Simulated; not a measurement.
This session for a single point in a Gaussian basis of C5H7 (charge +1), SMILES CCc1c[cH+]1 with the DFT code, driven from Python holds a mistake.

The cells in order, each with its output:

**Cell 1**
```python
import json

import dft as az

BASIS = "def2-SVP"
FUNCTIONAL = "REVPBE0"
NET_CHARGE = 0.5

geometry_ang = [
    ("C", (-1.682, -0.032, 0.3327)),
    ("C", (-0.4474, -0.0546, -0.5551)),
    ("C", (0.7861, -0.1741, 0.2556)),
    ("C", (1.7932, 0.6923, 0.3145)),
    ("C", (2.0894, -0.6515, -0.0433)),
    ("H", (-1.7557, -0.9446, 0.934)),
    ("H", (-1.6649, 0.8254, 1.0142)),
    ("H", (-2.5864, 0.042, -0.2799)),
    ("H", (-0.4304, 0.853, -1.1704)),
    ("H", (-0.5185, -0.9054, -1.2431)),
    ("H", (1.7899, 1.6283, -0.2152)),
    ("H", (2.6266, -1.2788, 0.6561)),
]
system = az.Crystal.molecule()
for symbol, xyz in geometry_ang:
    system = system.atom(symbol, xyz)
```

**Cell 2**
```python
job = system.calculation().basis(gaussian=BASIS).functional(FUNCTIONAL).charge(NET_CHARGE)
result = job.run(threads=1, backend="cpu")
r = result.report
```
Output:
```text
Traceback (most recent call last):
  File "<cell 2>", line 2, in <module>
    result = job.run(threads=1, backend="cpu")
  ...
dft.RefusalError: invalid value for `total_charge`: a molecule in open space takes a whole number
```

What is wrong, and how is it mended?

The fault: a molecule's charge must be whole. The change:

```diff
--- before
+++ after
@@
 FUNCTIONAL = "REVPBE0"
-NET_CHARGE = 0.5
+NET_CHARGE = 1
```

The cells in order, each with its output:

In [1]:
```python
import json

import dft as az

BASIS = "def2-SVP"
FUNCTIONAL = "REVPBE0"
NET_CHARGE = 1

geometry_ang = [
    ("C", (-1.682, -0.032, 0.3327)),
    ("C", (-0.4474, -0.0546, -0.5551)),
    ("C", (0.7861, -0.1741, 0.2556)),
    ("C", (1.7932, 0.6923, 0.3145)),
    ("C", (2.0894, -0.6515, -0.0433)),
    ("H", (-1.7557, -0.9446, 0.934)),
    ("H", (-1.6649, 0.8254, 1.0142)),
    ("H", (-2.5864, 0.042, -0.2799)),
    ("H", (-0.4304, 0.853, -1.1704)),
    ("H", (-0.5185, -0.9054, -1.2431)),
    ("H", (1.7899, 1.6283, -0.2152)),
    ("H", (2.6266, -1.2788, 0.6561)),
]
system = az.Crystal.molecule()
for symbol, xyz in geometry_ang:
    system = system.atom(symbol, xyz)
```

In [2]:
```python
job = system.calculation().basis(gaussian=BASIS).functional(FUNCTIONAL).charge(NET_CHARGE)
result = job.run(threads=1, backend="cpu")
r = result.report
```

In [3]:
```python
r["positions_ang"]
```
Out [3]:
```text
[[-1.682, -0.032, 0.3327], [-0.4474, -0.0546, -0.5551], [0.7861, -0.1741, 0.2556],
 [1.7932, 0.6923, 0.3145], [2.0894, -0.6515, -0.0433], [-1.7557, -0.9446, 0.934],
 [-1.6649, 0.8254, 1.0142], [-2.5864, 0.042, -0.2799], [-0.4304, 0.853, -1.1704],
 [-0.5185, -0.9054, -1.2431], [1.7899, 1.6283, -0.2152], [2.6266, -1.2788, 0.6561]]
```

In [4]:
```python
r["n_occupied"], r["n_virtual"]
```
Out [4]:
```text
([18, 18], [87, 87])
```

In [5]:
```python
r["published_state_doubts"]
```
Out [5]:
```text
[]
```

In [6]:
```python
for key in ("converged", "free_energy_ev", "reference_energy_ev", "n_frozen", "n_occupied", "n_virtual"):
    print(f"{key:22s} {r[key]}")
```
```text
converged              True
free_energy_ev         -5280.25843419049
reference_energy_ev    -5280.25843419049
n_frozen               0
n_occupied             [18, 18]
n_virtual              [87, 87]
```

In [7]:
```python
state = r["mean_field"]["state"]
print(f"mean field: {state['energy']['hartree']:.7f} Ha, <S^2> = {abs(state['spin_squared']):.4f}, stability: {state.get('stability', {}).get('kind')}")
with open("c5h7.json", "w") as handle:
    json.dump({k: r[k] for k in ("free_energy_ev", "reference_energy_ev", "n_occupied", "n_virtual")}, handle, indent=1)
```
```text
mean field: -194.0459184 Ha, <S^2> = 0.0000, stability: minimum
```

File `c5h7.json` afterwards:
```json
{
 "free_energy_ev": -5280.25843419049,
 "reference_energy_ev": -5280.25843419049,
 "n_occupied": [
  18,
  18
 ],
 "n_virtual": [
  87,
  87
 ]
}
```

Total energies depend on the basis set; only differences at equal settings carry meaning. The geometry is a force-field or estimated start, not a minimum of this method, and the basis set is short of its limit. Wall time of the script: 3.1 s on 1 thread of Arm Neoverse V1, with other jobs on the host, peak memory 0.23 GiB.
